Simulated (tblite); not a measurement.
**C2H6N2S (SMILES NC/N=C/S) at IPEA1-xTB**

Aim: the energy change on altering one bond length of C2H6N2S at IPEA1-xTB, from 2 runs. 

The results are computed with tblite 0.8.0.

18 further runs of the same task are left out: 18 set aside as unsound or not needed.

### Step 1. The molecule

The species is C2H6N2S (11 atoms), meant as a singlet with charge 0. As SMILES, `NC/N=C/S`. Geometry: relaxed at PBE0-D4/def2-TZVP. This is one conformer, not always the lowest.

Bond lengths: N1–C2 1.437 Å, C2–N3 1.454 Å, N3–C4 1.256 Å, C4–S5 1.753 Å, N1–H6 1.013 Å, N1–H7 1.013 Å, C2–H8 1.101 Å, C2–H9 1.094 Å, C4–H10 1.099 Å, S5–H11 1.342 Å. Some angles: N1–C2–N3 113.6°, C2–N3–C4 117.5°, N3–C4–S5 120.7°, N1–C2–H8 108.6°, N1–C2–H9 108.3°, N3–C2–H8 111.3°, N3–C2–H9 107.3°, C2–N1–H6 110.0°, C2–N1–H7 110.3°, N3–C4–H10 124.0°.

### Step 2. Energy and gradient at IPEA1-xTB

File run.py:

```python
"""IPEA1-xTB energy and gradient with ASE"""
import json
import numpy as np
from ase import Atom, Atoms
from tblite.ase import TBLite
from ase.units import Hartree
from ase.units import Debye

mol = Atoms([
    Atom("N", (0.194800, -2.013900, 0.605200)),
    Atom("C", (0.274000, -0.608300, 0.893900)),
    Atom("N", (-0.654200, 0.198500, 0.118700)),
    Atom("C", (-0.177800, 1.144900, -0.555400)),
    Atom("S", (-1.221700, 2.166300, -1.524500)),
    Atom("H", (-0.746300, -2.349200, 0.772100)),
    Atom("H", (0.399000, -2.183600, -0.372200)),
    Atom("H", (1.312900, -0.277300, 0.743400)),
    Atom("H", (0.030100, -0.461000, 1.950200)),
    Atom("H", (0.890600, 1.399900, -0.585800)),
    Atom("H", (-0.236200, 2.926800, -2.025000)),
])
start = mol.get_positions()

mol.calc = TBLite(
    method="IPEA1-xTB",
    multiplicity=1,
    accuracy=0.1,
    spin_polarization=1.0,
)
print(f"Energy: {mol.get_potential_energy() / Hartree:.6f} Eh")
print(f"Dipole: {np.linalg.norm(mol.get_dipole_moment()) / Debye:.4f} D")
for a, q in zip(mol, mol.get_charges()):
    print(f"{a.symbol}{a.index + 1} {q:+.4f}")
print("Forces (eV/angstrom):")
for a, F in zip(mol, mol.get_forces()):
    print(f"{a.symbol:<2} {F[0]:11.6f} {F[1]:11.6f} {F[2]:11.6f}")
json.dump(dict(energy=mol.get_potential_energy(), forces=mol.get_forces().tolist(), dipole=mol.get_dipole_moment().tolist(), charges=mol.get_charges().tolist(),
               symbols=mol.get_chemical_symbols(), start=start.tolist(), final=mol.positions.tolist()), open("results.json", "w"))
```

On the command line:

```console
python run.py
```

Output:

```text
------------------------------------------------------------
  cycle        total energy    energy error   density error
------------------------------------------------------------
      1     -19.13606590011  -1.9378820E+01   3.6887699E-01
      2     -19.22744182401  -9.1375924E-02   2.5548572E-01
      3     -19.34473261946  -1.1729080E-01   1.7263777E-01
      4     -19.54953510579  -2.0480249E-01   3.9068173E-02
      5     -19.55657742212  -7.0423163E-03   1.0749582E-02
      6     -19.55750658723  -9.2916511E-04   3.4653491E-03
      7     -19.55761597289  -1.0938566E-04   5.9806092E-04
      8     -19.55761565140   3.2149058E-07   2.8594613E-04
      9     -19.55761638694  -7.3554167E-07   1.1790059E-04
     10     -19.55761653559  -1.4865048E-07   4.0717712E-05
     11     -19.55761655541  -1.9818518E-08   3.8067364E-06
     12     -19.55761655556  -1.4704327E-10   8.6437307E-07
------------------------------------------------------------

 total:                                   0.024 sec
Energy: -19.557617 Eh
Dipole: 3.3453 D
N1 -0.3472
C2 +0.0745
N3 -0.2467
C4 +0.0971
S5 -0.1232
H6 +0.1447
H7 +0.1440
H8 +0.0331
H9 +0.0355
H10 +0.0699
H11 +0.1184
Forces (eV/angstrom):
N    -0.112364    0.246610   -0.034628
C     0.239053    0.050977    0.707472
N     0.281062    0.084767   -0.415748
C    -0.034350    0.083508   -0.126055
S     0.956059    0.136405    0.008112
H    -0.347714   -0.174853    0.151586
H     0.158347   -0.059704   -0.389114
H    -0.119700    0.065393   -0.116615
H    -0.026831    0.009856   -0.053455
H    -0.263259    0.050230   -0.071091
H    -0.730303   -0.493190    0.339536
```

Wall time 0.33 s (1 thread of Intel Xeon at 2.70GHz, shared host).

### Step 3. The distorted shape, same level

File run.py:

```python
import json
import numpy as np
from tblite.interface import Calculator
from tblite.interface import symbols_to_numbers

geometry = """
N     -0.324613    -2.179388     0.680445
C     -0.245413    -0.773788     0.969145
N     -1.173613     0.033012     0.193945
C     -0.697213     0.979412    -0.480155
S     -1.741113     2.000812    -1.449255
H     -1.265713    -2.514688     0.847345
H     -0.120413    -2.349088    -0.296955
H      1.312900    -0.277300     0.743400
H     -0.489313    -0.626488     2.025445
H      0.371187     1.234412    -0.510555
H     -0.755613     2.761312    -1.949755
"""
lines = [l.split() for l in geometry.strip().splitlines()]
symbols = [l[0] for l in lines]
numbers = np.array(symbols_to_numbers(symbols))
positions = np.array([l[1:4] for l in lines], float) / 0.5291772

calculator = Calculator("IPEA1-xTB", numbers, positions, charge=0, uhf=0)
calculator.set("verbosity", 0)
calculator.set("accuracy", 0.1)
calculator.add("spin-polarization", 1.0)
wfn = calculator.singlepoint()

print(f"Total energy: {wfn.get('energy'):.8f} Eh")
eps = np.atleast_2d(wfn.get("orbital-energies")) * 27.211386
occ = np.atleast_2d(wfn.get("orbital-occupations"))
filled = occ.sum(axis=0) if eps.shape[0] == 1 else occ[0]
homo = np.nonzero(filled > 0.5)[0].max()
print("  MO   occupation   energy/eV")
for i in range(max(0, homo - 4), min(eps.shape[1], homo + 5)):
    print(f"{i + 1:4d} {filled[i]:10.4f} {eps[0, i]:12.4f}")
mu = wfn.get("dipole") * 2.541746
print(f"dipole: {np.linalg.norm(mu):.4f} D, components " + " ".join(f"{c:.4f}" for c in mu))
q = wfn.get("charges")
g = wfn.get("gradient")
print("atom     charge      dE/dx        dE/dy        dE/dz   (Eh/bohr)")
for i, s in enumerate(symbols):
    print(f"{s:<2}{i + 1:<3} {q[i]:9.4f} {g[i, 0]:12.7f} {g[i, 1]:12.7f} {g[i, 2]:12.7f}")
print(f"gradient norm {np.linalg.norm(g):.6f} Eh/bohr")
out = {k: np.asarray(wfn.get(k)).tolist() for k in ("energy", "gradient", "charges", "dipole", "orbital-energies", "orbital-occupations")}
out.update(symbols=symbols, positions=(positions * 0.529177210903).tolist())
json.dump(out, open("results.json", "w"))
```

On the command line:

```console
python run.py
```

Output:

```text
Total energy: -19.46123862 Eh
  MO   occupation   energy/eV
  11     1.0000     -13.8684
  12     1.0000     -12.8451
  13     1.0000     -12.1285
  14     1.0000     -11.5375
  15     1.0000     -11.1437
  16     0.0000      -6.5251
  17     0.0000      -5.6427
  18     0.0000      -5.1794
  19     0.0000      -5.0857
dipole: 2.8365 D, components 1.0126 1.8570 -1.8900
atom     charge      dE/dx        dE/dy        dE/dz   (Eh/bohr)
N 1     -0.3424   -0.0132521   -0.0209934    0.0030522
C 2      0.0902   -0.0462869   -0.0201146    0.0077221
N 3     -0.2244   -0.0412011    0.0087354   -0.0051018
C 4      0.1017    0.0047992   -0.0073832    0.0071636
S 5     -0.1164   -0.0194037   -0.0019769   -0.0011571
H 6      0.1564    0.0070142    0.0016123   -0.0052047
H 7      0.1393   -0.0027805    0.0019835    0.0074898
H 8     -0.0275    0.1032269    0.0311137   -0.0130557
H 9      0.0361   -0.0125361   -0.0042097    0.0051702
H 10     0.0643    0.0063318    0.0016191    0.0005638
H 11     0.1227    0.0140883    0.0096138   -0.0066424
gradient norm 0.134400 Eh/bohr
```

Wall time 0.27 s (1 thread of Intel Xeon at 2.70GHz, shared host).

### Step 4. Results

At IPEA1-xTB:

```
                                                         quantity         value
                                        first shape: total energy  -19.55762 Eh
                                       first shape: dipole moment        3.35 D
                            first shape: largest force on an atom    0.966 eV/Å
                                    distorted shape: total energy  -19.46124 Eh
                                   distorted shape: dipole moment        2.84 D
                                     distorted shape: HOMO energy     -11.14 eV
                                     distorted shape: LUMO energy      -6.53 eV
                                   distorted shape: HOMO–LUMO gap       4.62 eV
                        distorted shape: largest force on an atom    5.585 eV/Å
energy change with the C2–H8 bond stretched from 1.101 to 1.651 Å      2.623 eV
```

With the C2–H8 bond stretched from 1.101 to 1.651 Å the energy rises by 2.62 eV (60 kcal/mol). The first shape isn't relaxed at this level, so the change isn't measured from a minimum. The largest force (first shape) is 0.97 eV/Å: the shape isn't a stationary point for this species at this level.
